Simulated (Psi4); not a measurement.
**C3H6O3 (1,3,5-trioxane) at B3LYP/6-31G(d) (spherical functions)**

What is the vertical singlet–triplet gap of C3H6O3 (1,3,5-trioxane) at B3LYP/6-31G* (spherical functions)? 

The calculation is run with Psi4 1.11.

## 1. The system as given

C3H6O3 has 12 atoms, charge 0, and is taken as a singlet. As SMILES, `C1OCOCO1`. Geometry: relaxed at PBE0-D4/def2-TZVP. This is one conformer, not always the lowest.

Bond lengths: C1–O2 1.399 Å, O2–C3 1.399 Å, C3–O4 1.399 Å, O4–C5 1.399 Å, C1–O6 1.399 Å, C5–O6 1.399 Å, C1–H7 1.088 Å, C1–H8 1.105 Å, C3–H9 1.105 Å, C3–H10 1.088 Å, C5–H11 1.105 Å, C5–H12 1.088 Å. Some angles: C1–O2–C3 109.5°, O2–C1–O6 111.5°, O2–C3–O4 111.5°, C3–O4–C5 109.5°, O4–C5–O6 111.5°, C1–O6–C5 109.5°, O2–C1–H7 107.9°, O2–C1–H8 109.5°, O6–C1–H7 107.9°, O6–C1–H8 109.5°.

## 2. Energy and forces at B3LYP/6-31G(d) (spherical functions)

run_ase.py reads:

```python
import numpy as np
from ase.calculators.psi4 import Psi4
from ase import Atoms

atoms = Atoms(['C', 'O', 'C', 'O', 'C', 'O', 'H', 'H', 'H', 'H', 'H', 'H'], positions=[
    [1.263760, 0.018460, 0.381760],
    [0.396100, 0.903550, 1.029790],
    [-0.789660, 1.015690, 0.296620],
    [-1.402230, -0.229290, 0.120720],
    [-0.513520, -1.101480, -0.516230],
    [0.675840, -1.238480, 0.206870],
    [2.142230, -0.108680, 1.011220],
    [1.545650, 0.433620, -0.602970],
    [-0.571510, 1.461810, -0.690750],
    [-1.472820, 1.646940, 0.861330],
    [-0.287280, -0.722120, -1.529350],
    [-0.986560, -2.080020, -0.568990],
])
calc = Psi4(atoms=atoms, method='b3lyp', basis='6-31G*', memory='2200MB', num_threads=1, charge=0, multiplicity=1, label='calc')
calc.psi4.set_options({'puream': True, 'e_convergence': 1e-09, 'd_convergence': 1e-08, 'scf_type': 'pk', 'dft_radial_points': 99, 'dft_spherical_points': 590})
atoms.calc = calc

forces = atoms.get_forces()
print(f'energy: {atoms.get_potential_energy():.6f} eV')
print('forces / eV A^-1')
print(np.round(forces, 5))
```

Started as:

```bash
python run_ase.py
```

calc.dat:

```text
gradient() will perform analytic gradient computation.

   => Loading Basis Set <=

    Name: 6-31G*
    Role: ORBITAL
    Keyword: BASIS

         ---------------------------------------------------------
                                   SCF
                              RKS Reference
                        1 Threads,   2098 MiB Core
         ---------------------------------------------------------

  ==> Geometry <==

    Molecular point group: c1
    Full point group: C1

    Geometry (in Angstrom), charge = 0, multiplicity = 1:

       Center              X                  Y                   Z               Mass
    ------------   -----------------  -----------------  -----------------  -----------------
         C            1.323554469200     0.120603127755     0.136006799146    12.000000000000
         O            0.455894469200     1.005693127755     0.784036799146    15.994914619570
         C           -0.729865530800     1.117833127755     0.050866799146    12.000000000000
         O           -1.342435530800    -0.127146872245    -0.125033200854    15.994914619570
         C           -0.453725530800    -0.999336872245    -0.761983200854    12.000000000000
         O            0.735634469200    -1.136336872245    -0.038883200854    15.994914619570
         H            2.202024469200    -0.006536872245     0.765466799146     1.007825032230
         H            1.605444469200     0.535763127755    -0.848723200854     1.007825032230
         H           -0.511715530800     1.563953127755    -0.936503200854     1.007825032230
         H           -1.413025530800     1.749083127755     0.615576799146     1.007825032230
         H           -0.227485530800    -0.619976872245    -1.775103200854     1.007825032230
         H           -0.926765530800    -1.977876872245    -0.814743200854     1.007825032230

  Running in c1 symmetry.

  Rotational constants: A =      0.17833  B =      0.17832  C =      0.09916 [cm^-1]
  Rotational constants: A =   5346.22594  B =   5345.81862  C =   2972.85848 [MHz]
  Nuclear repulsion =  272.324953065605996

  Charge       = 0
  Multiplicity = 1
  Electrons    = 48
  Nalpha       = 24
  Nbeta        = 24

  ==> Algorithm <==

  SCF Algorithm Type is PK.
  DIIS enabled.
  MOM disabled.
  Fractional occupation disabled.
  Guess Type is SAD.
  Energy threshold   = 1.00e-09
  Density threshold  = 1.00e-08
  Integral threshold = 1.00e-12

  ==> Primary Basis <==

  Basis Set: 6-31G*
    Blend: 6-31G*
    Number of shells: 48
    Number of basis functions: 96
    Number of Cartesian functions: 102
    Spherical Harmonics?: true
    Max angular momentum: 2

  ==> DFT Potential <==

   => LibXC <=

    Version 7.1.2

   => Composite Functional: B3LYP <=

    B3LYP Hyb-GGA Exchange-Correlation Functional

    Deriv               =              1
    GGA                 =           TRUE
    Meta                =          FALSE

    Exchange Hybrid     =           TRUE
    MP2 Hybrid          =          FALSE

   => Exchange Functionals <=

    0.0800   Slater exchange
    0.7200         Becke 88

   => Exact (HF) Exchange <=

    0.2000               HF

   => Correlation Functionals <=

    0.1900   Vosko, Wilk & Nusair (VWN5_RPA)
    0.8100   Lee, Yang & Parr

   => LibXC Density Thresholds  <==

    XC_HYB_GGA_XC_B3LYP:  1.00E-15

   => Molecular Quadrature <=

    Radial Scheme          =       TREUTLER
    Pruning Scheme         =           NONE
    Nuclear Scheme         =       TREUTLER

    Blocking Scheme        =         OCTREE
    BS radius alpha        =              1
    Pruning alpha          =              1
    Radial Points          =             99
    Spherical Points       =            590
    Total Points           =         647803
    Total Blocks           =           4619
    Max Points             =            256
    Max Functions          =             95
    Weights Tolerance      =       1.00E-15

  ==> Integral Setup <==

  Using in-core PK algorithm.
   Calculation information:
      Number of atoms:                  12
      Number of AO shells:              48
      Number of primitives:            114
      Number of atomic orbitals:       102
      Number of basis functions:        96

      Integral cutoff                 1.00e-12
      Number of threads:                 1

  Performing in-core PK
  Using 21682992 doubles for integral storage.
  We computed 670347 shell quartets total.
  Whereas there are 692076 unique shell quartets.

  ==> DiskJK: Disk-Based J/K Matrices <==

    J tasked:                  Yes
    K tasked:                  Yes
    wK tasked:                  No
    Memory [MiB]:              648
    Schwarz Cutoff:          1E-12

  Cached 50.0% of DFT collocation blocks in 0.776 [GiB].

  Minimum eigenvalue in the overlap matrix is 6.9477963108E-03.
  Reciprocal condition number of the overlap matrix is 1.2797278577E-03.
    Using symmetric orthogonalization.

  ==> Pre-Iterations <==

  SCF Guess: Superposition of Atomic Densities via on-the-fly atomic UHF (no occupation information).

   -------------------------
    Irrep   Nso     Nmo
   -------------------------
     A         96      96
   -------------------------
    Total      96      96
   -------------------------

  ==> Iterations <==

                        Total Energy        Delta E     RMS |[F,P]|

   @RKS iter SAD:  -343.23636558767129   -3.43236e+02   0.00000e+00
   @RKS iter   1:  -343.36217239658998   -1.25807e-01   7.01997e-03 ADIIS/DIIS
   @RKS iter   2:  -343.28436053115729    7.78119e-02   8.63092e-03 ADIIS/DIIS
   @RKS iter   3:  -343.55584279287939   -2.71482e-01   9.61347e-04 ADIIS/DIIS
   @RKS iter   4:  -343.55899007277600   -3.14728e-03   2.87842e-04 ADIIS/DIIS
   @RKS iter   5:  -343.55931457734869   -3.24505e-04   5.77116e-05 DIIS
   @RKS iter   6:  -343.55932701138386   -1.24340e-05   4.42161e-06 DIIS
   @RKS iter   7:  -343.55932711192497   -1.00541e-07   4.34787e-07 DIIS
   @RKS iter   8:  -343.55932711290126   -9.76286e-10   1.60654e-07 DIIS
   @RKS iter   9:  -343.55932711299522   -9.39622e-11   5.55152e-08 DIIS
   @RKS iter  10:  -343.55932711300250   -7.27596e-12   2.93543e-08 DIIS
   @RKS iter  11:  -343.55932711300557   -3.06954e-12   8.92556e-10 DIIS
  Energy and wave function converged.

  ==> Post-Iterations <==

   Electrons on quadrature grid:
      Ntotal   =   47.9999979755 ; deviation = -2.025e-06

    Orbital Energies [Eh]
    ---------------------

    Doubly Occupied:

       1A    -19.160582     2A    -19.160580     3A    -19.160523
       4A    -10.282387     5A    -10.282383     6A    -10.282371
       7A     -1.126134     8A     -1.030660     9A     -1.030655
      10A     -0.722106    11A     -0.722089    12A     -0.609529
      13A     -0.545448    14A     -0.536066    15A     -0.491611
      16A     -0.491598    17A     -0.448826    18A     -0.434546
      19A     -0.434538    20A     -0.336204    21A     -0.336160
      22A     -0.291841    23A     -0.291825    24A     -0.279965

    Virtual:

      25A      0.094731    26A      0.122557    27A      0.122562
      28A      0.126005    29A      0.148868    30A      0.148885
      31A      0.184513    32A      0.184575    33A      0.209988
      34A      0.245156    35A      0.267898    36A      0.267943
      37A      0.500271    38A      0.500313    39A      0.528630
      40A      0.534751    41A      0.534767    42A      0.558923
      43A      0.599391    44A      0.768801    45A      0.768810
      46A      0.786246    47A      0.809653    48A      0.812613
      49A      0.812631    50A      0.851565    51A      0.892681
      52A      0.892729    53A      0.922525    54A      0.978581
      55A      0.978601    56A      1.063792    57A      1.063926
      58A      1.140804    59A      1.175829    60A      1.193667
      61A      1.193786    62A      1.352960    63A      1.352997
      64A      1.363522    65A      1.458102    66A      1.458122
      67A      1.641898    68A      1.710886    69A      1.710974
      70A      1.722402    71A      1.788671    72A      1.788882
      73A      1.929357    74A      1.961641    75A      1.977564
      76A      1.977633    77A      2.083679    78A      2.083758
      79A      2.087389    80A      2.140805    81A      2.140842
      82A      2.233503    83A      2.233603    84A      2.235860
      85A      2.374039    86A      2.504133    87A      2.513116
      88A      2.513137    89A      2.613902    90A      2.613925
      91A      2.764004    92A      2.764029    93A      2.843270
      94A      2.916852    95A      2.937252    96A      2.937333

    Final Occupation by Irrep:
              A
    DOCC [    24 ]
    NA   [    24 ]
    NB   [    24 ]

  @RKS Final Energy:  -343.55932711300557

   => Energetics <=

    Nuclear Repulsion Energy =            272.3249530656059960
    One-Electron Energy =               -1008.9956735575196944
    Two-Electron Energy =                 429.0309458739149591
    DFT Exchange-Correlation Energy =     -35.9195524950068474
    Empirical Dispersion Energy =           0.0000000000000000
    VV10 Nonlocal Energy =                  0.0000000000000000
    Total Energy =                       -343.5593271130055655

Computation Completed

Properties will be evaluated at   0.000000,   0.000000,   0.000000 [a0]

Properties computed using the SCF density matrix

 Multipole Moments:

 ------------------------------------------------------------------------------------
     Multipole            Electronic (a.u.)      Nuclear  (a.u.)        Total (a.u.)
 ------------------------------------------------------------------------------------

 L = 1.  Multiply by 2.5417464519 to convert [e a0] to [Debye]
 Dipole X            :         -0.5219282            0.6821997            0.1602714
 Dipole Y            :         -0.8915708            1.1653566            0.2737858
 Dipole Z            :          2.1453047           -2.8038313           -0.6585266
 Magnitude           :                                                    0.7309603

 ------------------------------------------------------------------------------------

	total time  =         20 seconds =       0.33 minutes

         ------------------------------------------------------------
                                   SCF GRAD
         ------------------------------------------------------------

  ==> Geometry <==

    Molecular point group: c1
    Full point group: C1

    Geometry (in Angstrom), charge = 0, multiplicity = 1:

       Center              X                  Y                   Z               Mass
    ------------   -----------------  -----------------  -----------------  -----------------
         C            1.323554469200     0.120603127755     0.136006799146    12.000000000000
         O            0.455894469200     1.005693127755     0.784036799146    15.994914619570
         C           -0.729865530800     1.117833127755     0.050866799146    12.000000000000
         O           -1.342435530800    -0.127146872245    -0.125033200854    15.994914619570
         C           -0.453725530800    -0.999336872245    -0.761983200854    12.000000000000
         O            0.735634469200    -1.136336872245    -0.038883200854    15.994914619570
         H            2.202024469200    -0.006536872245     0.765466799146     1.007825032230
         H            1.605444469200     0.535763127755    -0.848723200854     1.007825032230
         H           -0.511715530800     1.563953127755    -0.936503200854     1.007825032230
         H           -1.413025530800     1.749083127755     0.615576799146     1.007825032230
         H           -0.227485530800    -0.619976872245    -1.775103200854     1.007825032230
         H           -0.926765530800    -1.977876872245    -0.814743200854     1.007825032230

  Nuclear repulsion =  272.324953065605996

  ==> Basis Set <==

  Basis Set: 6-31G*
    Blend: 6-31G*
    Number of shells: 48
    Number of basis functions: 96
    Number of Cartesian functions: 102
    Spherical Harmonics?: true
    Max angular momentum: 2

  ==> DirectJKGrad: Integral-Direct SCF Gradients <==

    Gradient:                    1
    J tasked:                  Yes
    K tasked:                  Yes
    wK tasked:                  No
    Integrals threads:           1
    Schwarz Cutoff:          1E-12

  ==> DFT Potential <==

   => LibXC <=

    Version 7.1.2

   => Composite Functional: B3LYP <=

    B3LYP Hyb-GGA Exchange-Correlation Functional

    Deriv               =              1
    GGA                 =           TRUE
    Meta                =          FALSE

    Exchange Hybrid     =           TRUE
    MP2 Hybrid          =          FALSE

   => Exchange Functionals <=

    0.0800   Slater exchange
    0.7200         Becke 88

   => Exact (HF) Exchange <=

    0.2000               HF

   => Correlation Functionals <=

    0.1900   Vosko, Wilk & Nusair (VWN5_RPA)
    0.8100   Lee, Yang & Parr

   => LibXC Density Thresholds  <==

    XC_HYB_GGA_XC_B3LYP:  1.00E-15

   => Molecular Quadrature <=

    Radial Scheme          =       TREUTLER
    Pruning Scheme         =           NONE
    Nuclear Scheme         =       TREUTLER

    Blocking Scheme        =         OCTREE
    BS radius alpha        =              1
    Pruning alpha          =              1
    Radial Points          =             99
    Spherical Points       =            590
    Total Points           =         647803
    Total Blocks           =           4619
    Max Points             =            256
    Max Functions          =             95
    Weights Tolerance      =       1.00E-15

  -Total Gradient:
     Atom            X                  Y                   Z
    ------   -----------------  -----------------  -----------------
       1       -0.006673436999    -0.001303559248     0.001128339471
       2       -0.002732807016    -0.006298754035    -0.007981755349
       3        0.003015476064    -0.006003326331     0.001530115480
       4        0.010254514373     0.001898453728    -0.001427368144
       5        0.001714498760     0.003983786282     0.005356515011
       6       -0.004730039519     0.009182958003    -0.002053532681
       7       -0.001370793479     0.000103936561    -0.000737624242
       8       -0.001466340754    -0.000666603774     0.001239181918
       9        0.000298055064    -0.001521268970     0.001313376866
      10        0.000978515127    -0.001037953308    -0.000641860447
      11        0.000047680281     0.000266703321     0.001994784687
      12        0.000660760938     0.001387815679     0.000285325436

	total time  =          8 seconds =       0.13 minutes
```

Standard output:

```text
energy: -9348.725472 eV
forces / eV A^-1
[[ 0.34316  0.06703 -0.05802]
 [ 0.14053  0.32389  0.41044]
 [-0.15506  0.3087  -0.07868]
 [-0.52731 -0.09762  0.0734 ]
 [-0.08816 -0.20485 -0.27544]
 [ 0.24323 -0.47221  0.1056 ]
 [ 0.07049 -0.00534  0.03793]
 [ 0.0754   0.03428 -0.06372]
 [-0.01533  0.07823 -0.06754]
 [-0.05032  0.05337  0.03301]
 [-0.00245 -0.01371 -0.10258]
 [-0.03398 -0.07136 -0.01467]]
```

Run time: 29 s. Hardware: 1 thread of Intel Xeon Platinum 8559C (Emerald Rapids), shared host; peak memory 1.2 GiB.

(Part 1 of 2 ends here.)
